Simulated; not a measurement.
Input file:

```yaml
crystal:
  periodic: [false, false, false]
  atoms:
    - {symbol: F, position_ang: [0.000000, 0.000000, -1.510700]}
    - {symbol: B, position_ang: [0.000000, 0.000000, -0.230200]}
    - {symbol: Ge, position_ang: [0.000000, 0.000000, 1.740900]}
basis:
  gaussian: {orbitals: cc-pVDZ, fitting: {mean_field: def2-universal-jkfit}}
magnetization: {spin_polarized: false, initial_magnetization: 2}
hamiltonian: {xc: {name: PBE}}
correlation: {method: bccd, electrons: outside_noble_gas}
```

```sh
$ dft run in.yaml --threads 1 --pin off --events-out ev --progress --plain --max-ram 2393MiB
```

The program prints:

```
418 factors; integrals over basis functions are off by at most 1.9e-1 eV
mean field evaluation 1: about -59896.4075 eV, gradient 2.1e1 eV
mean field evaluation 2: about -59896.4077 eV, gradient 2.1e1 eV
mean field evaluation 4: about -59897.2539 eV, gradient 7.5e0 eV
mean field evaluation 8: about -59897.4792 eV, gradient 6.5e-2 eV
mean field evaluation 16: about -59897.4792 eV, gradient 7.9e-7 eV
mean field -59897.47919432 eV, -2201.1917604216 hartree, gradient 7.8e-7 eV, S^2 2.000000; 0 other end points of the search recorded, 0 dependent functions left out
16 core orbitals not correlated, not the lowest: weight in the atoms' cores, before any rotation towards them, 0.999 or more for the frozen orbitals, at most 0.000 for the correlated occupied ones
reference -59849.04779111 eV, -2199.4119391817 hartree; 8, 6 occupied and 31, 33 virtual orbitals, 418 factors
second order -9.07402067 eV of doubles, -0.56789701 eV of singles
cycle   1  -9.32001131 eV  change    2.9e-1 eV  update   1.1e-1
cycle   2  -9.63057166 eV  change   -3.1e-1 eV  update   5.1e-2
cycle   3  -9.70812405 eV  change   -7.8e-2 eV  update   1.2e-2
cycle   4  -9.71603853 eV  change   -7.9e-3 eV  update   3.8e-3
cycle   5  -9.71551034 eV  change    5.3e-4 eV  update   1.4e-3
cycle   6  -9.71570218 eV  change   -1.9e-4 eV  update   5.0e-4
cycle   7  -9.71546560 eV  change    2.4e-4 eV  update   2.3e-4
cycle   8  -9.71550103 eV  change   -3.5e-5 eV  update   8.5e-5
cycle   9  -9.71553550 eV  change   -3.4e-5 eV  update   3.4e-5
cycle  10  -9.71553098 eV  change    4.5e-6 eV  update   1.4e-5
Total energy: -59858.76332209 eV, -2199.7689783596 hartree
```

Ran on 1 thread of Arm Neoverse V1, shared host: 2.3 s wall, 0.21 GiB peak host memory.
